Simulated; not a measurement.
Input:

Input:
```yaml
crystal:
  periodic: [false, false, false]
  atoms:
    - {symbol: C, position_ang: [0.00665950, 1.54479392, 0.01509290]}
    - {symbol: C, position_ang: [1.17493834, 0.74565165, 0.01275948]}
    - {symbol: C, position_ang: [1.19231559, -0.65251117, -0.00079146]}
    - {symbol: C, position_ang: [-0.00587912, -1.36377009, -0.01332427]}
    - {symbol: C, position_ang: [-1.19789656, -0.64209902, -0.01185711]}
    - {symbol: C, position_ang: [-1.16846543, 0.75585990, 0.00191054]}
    - {symbol: H, position_ang: [2.15387681, 1.23679856, 0.02212182]}
    - {symbol: H, position_ang: [2.13917154, -1.19434108, -0.00165057]}
    - {symbol: H, position_ang: [-0.01056120, -2.44986618, -0.02393561]}
    - {symbol: H, position_ang: [-2.14938844, -1.17565942, -0.02150474]}
    - {symbol: H, position_ang: [-2.14313261, 1.25551703, 0.00222853]}
basis:
  gaussian:
    orbitals: def2-TZVPD
hamiltonian:
  xc: {name: wB97X-V}
total_charge: -1
output: {forces: true}
```

Problem. Which total energy does the run end on?

Solution. -231.60523 Eh (wB97X-V/def2-TZVPD). The basis has 267 functions. The run takes around 40 core-seconds (rough).

It need not be the lowest isomer of its formula. Whether it binds its extra electron was not tested at this geometry.
